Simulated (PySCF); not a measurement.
# M06-2X/STO-6G run of BH2F (SMILES [H]B([H])F)

What is the vertical ionisation energy of BH2F at M06-2X/STO-6G? 

The results are computed with PySCF 2.14.0.

9 further runs of the same task are left out: 9 set aside as unsound or not needed.

## Step 1: The molecule

The species is BH2F (4 atoms), meant as a singlet with charge 0. As SMILES, `[H]B([H])F`. The coordinates come from a GFN2-xTB relaxation.

Bond lengths: B1–F4 1.306 Å, B1–H2 1.171 Å, B1–H3 1.171 Å. Angles: H2–B1–F4 117.3°, H3–B1–F4 117.3°, H2–B1–H3 125.4°.

## Step 2: The energy at M06-2X/STO-6G

Contents of mol.xyz:

```xyz
4
BFH2
B      0.029990     0.049200     0.000600
H      1.198420    -0.033970     0.015630
H     -0.578270     1.050180    -0.019450
F     -0.650140    -1.065400     0.003230
```

Contents of run.py:

```python
from pyscf import gto, dft

mol = gto.Mole()
mol.atom = 'mol.xyz'
mol.verbose = 3
mol.spin = 0
mol.basis = 'sto-6g'
mol.max_memory = 1860
mol.build()

myscf = dft.RKS(mol)
myscf.xc = 'm06-2x'
myscf.grids.level = 5
myscf.conv_tol = 1e-10
myscf.kernel()
if not myscf.converged:
    myscf = myscf.newton().run(myscf.mo_coeff, myscf.mo_occ)

e_final = myscf.e_tot
print('Final energy', e_final)
```

Command:

```bash
OMP_NUM_THREADS=1 python run.py
```

Output:

```text
converged SCF energy = -125.313320690857
Final energy -125.31332069085708
```

Run time: 1.9 s. Hardware: 1 thread of Intel Xeon Platinum 8488C (Sapphire Rapids), shared host; peak memory 0.17 GiB.

## Step 3: The doublet cation, same level

Contents of start.xyz:

```xyz
4
BFH2
B      0.029990     0.049200     0.000600
H      1.198420    -0.033970     0.015630
H     -0.578270     1.050180    -0.019450
F     -0.650140    -1.065400     0.003230
```

Contents of calc.py:

```python
from pyscf import gto, dft

mol = gto.M(
    atom='start.xyz',
    spin=1,
    charge=1,
    max_memory=1860,
    verbose=3,
    basis='sto-6g',
)

myscf = dft.UKS(mol)
myscf.xc = 'm06-2x'
myscf.conv_tol = 1e-10
myscf.grids.level = 5
myscf.kernel()
if not myscf.converged:
    myscf = myscf.newton().run(myscf.mo_coeff, myscf.mo_occ)

etot = myscf.e_tot
print(f'total energy: {etot:.8f} hartree')
```

Command:

```bash
OMP_NUM_THREADS=1 python calc.py
```

Output:

```text
converged SCF energy = -124.910587734061  <S^2> = 0.7555091  2S+1 = 2.0055015
total energy: -124.91058773 hartree
```

Wall time 4.2 s (1 thread of Intel Xeon Platinum 8488C (Sapphire Rapids), shared host); peak memory 0.19 GiB.

## Step 4: Results

Level: M06-2X/STO-6G.

| quantity | value |
| --- | --- |
| singlet BH2F: total energy | -125.31332 Eh |
| singlet BH2F: dipole moment | 0.18 D |
| singlet BH2F: HOMO energy | -8.39 eV |
| singlet BH2F: LUMO energy | 3.58 eV |
| singlet BH2F: HOMO–LUMO gap | 11.97 eV |
| doublet cation: total energy | -124.91059 Eh |
| doublet cation: HOMO energy (highest over α and β) | -20.59 eV |
| doublet cation: LUMO energy (lowest over α and β) | -13.62 eV |
| doublet cation: ⟨S²⟩ | 0.756 |
| vertical ionisation energy (to the doublet cation) | 10.959 eV |

The vertical ionisation energy comes to 10.96 eV (253 kcal/mol). The negative HOMO energy of the first species, 8.39 eV, lies 2.57 eV below that difference. In a minimal basis such a difference can be off by several eV, whatever the method.
